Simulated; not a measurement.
The gradient vanishes at this geometry of [SiH3(Me)]+ (point group C3v).

```xyz
8

Si    -1.0876     0.1000     0.0600
C      1.1321    -0.1040    -0.0625
H     -1.4410    -0.8964    -0.9829
H     -1.1774     1.5411    -0.2873
H     -1.2431    -0.2899     1.4847
H      1.1917    -1.1680     0.1940
H      1.3867     0.6323     0.7084
H      1.2388     0.1851    -1.1145
```
Charge +1, spin multiplicity 2.

Problem. A frequency calculation with PBE/def2-TZVP, unrestricted as run follows. What does it show?

Solution. Minimum. Vibrational wavenumbers (cm⁻¹): 157, 169, 177, 326, 409, 410, 792, 894, 894, 1077, 1344, 1345 (the lowest ones). Another start of this set ends 5.24 kcal/mol lower at this level (CH4Si + H2, closest contact Si···H 1.87 Å; C1). At this point <S²> = 0.75.
